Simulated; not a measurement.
Input:

Input:
```yaml
crystal:
  periodic: [false, false, false]
  atoms:
    - {symbol: F, position_ang: [-1.10576079, -0.33377038, -0.03049762]}
    - {symbol: C, position_ang: [-0.01797535, 0.53550332, 0.05381978]}
    - {symbol: F, position_ang: [1.12565878, -0.25901047, -0.02907874]}
    - {symbol: H, position_ang: [-0.03275720, 0.95582699, 1.15409180]}
    - {symbol: H, position_ang: [-0.03847267, 1.16618076, -0.94082329]}
basis:
  gaussian:
    orbitals: def2-TZVPD
hamiltonian:
  xc: {name: wB97X}
total_charge: -1
magnetization: {spin_polarized: true, initial_magnetization: 1}
```

### Question
Predict the final energy.

### Answer
-238.96209 Eh (wB97X/def2-TZVPD). The basis has 135 functions.
